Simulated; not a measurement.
Reading a saddle point

A first-order saddle point of HCN, singlet, PBE0-D4/def2-TZVP, with one imaginary mode of 1128i cm⁻¹:

H1  (0.586, 0.394, -0.308)
C2  (-0.571, 0.215, -0.163)
N3  (-0.015, -0.609, 0.472)
(Å)

Computed with an electronic-structure code (basis: def2-TZVPP and def2-QZVPP); correlated methods freeze the cores. Extrapolation: Hartree–Fock as exp(−7.88 √X), correlation as X^−2.97.

Problem. Which contacts change along the imaginary mode, and what lies on either side? (Judge from chemistry; the calculation decides.)

Solution. The calculation gives: The step is HCN ([CH][N]) → HCN ([C][NH]). Shortening one way: H1–N3; lengthening the same way: H1–C2.
| pair | one side (Å) | saddle (Å) | other side (Å) |
| --- | --- | --- | --- |
| H1–N3 | 2.21 | 1.41 | 1.00 |
| H1–C2 | 1.07 | 1.18 | 2.16 |

Problem. Which side is lower, and how far does the saddle lie above each? (Judge from chemistry; the value comes from the calculation.)

Solution. By the calculation: The side with H1–C2 short is lower by 0.632 eV; the saddle lies 2.068 eV above it and 1.436 eV above the other (CCSD(T) at an estimated basis limit (MP2 extrapolated from triple and quadruple zeta, plus CCSD(T) − MP2 in triple zeta); electronic energies).

No T1 diagnostic of these runs exceeds 0.029. The T1 diagnostic is large here, which may signal multireference character or strong orbital relaxation, so CCSD(T) is less sure.

Labels in which every atom is bracketed show which atoms are joined, not bond orders.

For scale, one of the runs: CCSD(T)/def2-TZVPP, 76 basis functions, launched by `dft run in.yaml --threads 2 --pin off --events-out ev --progress --plain --max-ram 4352MiB`. The run took about 0.65 s on 2 CPU threads of an AMD EPYC 7B13 (shared host).
